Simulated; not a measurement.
Conformers of C₃H₈O₂, SMILES `COCCO`, each relaxed with PBE0-D4/def2-TZVP. CBS adds the triple-zeta coupled-cluster correction to the MP2 limit.

Not all of them had a frequency check.

Conformer A:

```xyz
13

C     0.950    1.049   -1.357
O     0.001    0.172   -0.816
C     0.318   -0.240    0.492
C    -0.839   -1.063    0.997
O    -2.031   -0.317    1.036
H     0.616    1.320   -2.359
H     1.938    0.576   -1.427
H     1.044    1.961   -0.752
H     0.465    0.637    1.139
H     1.245   -0.834    0.499
H    -0.633   -1.398    2.016
H    -0.950   -1.954    0.363
H    -2.124    0.093    0.170
```

Conformer B:

Z-matrix (Å, degrees):
```
C
O 1 1.407
H 1 1.094 2 112.2
H 1 1.091 2 106.9 3 120.1
H 1 1.099 2 111.0 3 -121.5
C 2 1.403 1 114.7 3 66.5
C 6 1.510 2 114.5 1 -84.5
H 6 1.095 2 106.3 1 156.5
H 6 1.100 2 110.8 1 39.5
O 7 1.414 6 109.8 2 74.2
H 7 1.098 6 108.6 2 -47.6
H 7 1.100 6 108.1 2 -164.8
H 10 0.959 7 108.7 6 -174.2
```

Conformer C:

Z-matrix (Å, degrees):
```
C
O 1 1.405
H 1 1.098 2 111.0
H 1 1.090 2 107.2 3 118.8
H 1 1.097 2 112.6 3 -121.8
C 2 1.412 1 113.8 3 58.6
C 6 1.514 2 111.4 1 80.1
H 6 1.100 2 110.7 1 -43.6
H 6 1.093 2 105.8 1 -161.1
O 7 1.406 6 111.0 2 55.7
H 7 1.100 6 110.4 2 -67.8
H 7 1.093 6 109.4 2 174.4
H 10 0.964 7 106.4 6 -41.3
```

Question: Which is lowest in electronic energy at CCSD(T)/CBS (frozen core, def2 sets), and by how much? (Estimate.)

Answer: the program gave: A; B lies 13.7 kJ/mol higher, C lies 5.7 kJ/mol higher.

Question: Give the energies relative to A (kJ/mol) with PBE0-D4/def2-TZVPP, ωB97X-V/def2-TZVPP, B2PLYP/def2-TZVPP, PBE/def2-TZVPP, MP2/def2-TZVPP, MP2/def2-QZVPP, CCSD/CBS(def2). (Estimate.)

Answer: the program gave:
```json
{"level": "PBE0-D4/def2-TZVPP", "B": "13.7", "C": "5.6"}
{"level": "ωB97X-V/def2-TZVPP", "B": "13.3", "C": "5.7"}
{"level": "B2PLYP/def2-TZVPP", "B": "13.9", "C": "6.7"}
{"level": "PBE/def2-TZVPP", "B": "13.9", "C": "5.7"}
{"level": "MP2/def2-TZVPP", "B": "14.3", "C": "5.8"}
{"level": "MP2/def2-QZVPP", "B": "14.2", "C": "6.1"}
{"level": "CCSD/CBS(def2)", "B": "13.7", "C": "6.4"}
```

Wall times of runs on species here (13 atoms): PBE0-D4/def2-TZVPP single point (3 runs), 2.6 to 4.6 s each on 2 to 4 threads; wB97X-V/def2-TZVPP single point (3 runs), 7 to 11 s each on 2 to 4 threads; PBE0-D4/def2-TZVP relaxation (3 runs), 12 to 26 s each on 2 to 4 threads, plus one NVIDIA H100 GPU for 2 of the runs; MP2/def2-QZVPP single point (3 runs), 10 to 26 s each on 2 to 4 threads, plus one NVIDIA H100 GPU for 2 of the runs. They ran on AMD EPYC 7R13 or Intel Xeon Platinum 8375C. The hosts and some GPUs were shared with other jobs. The program was a development build.
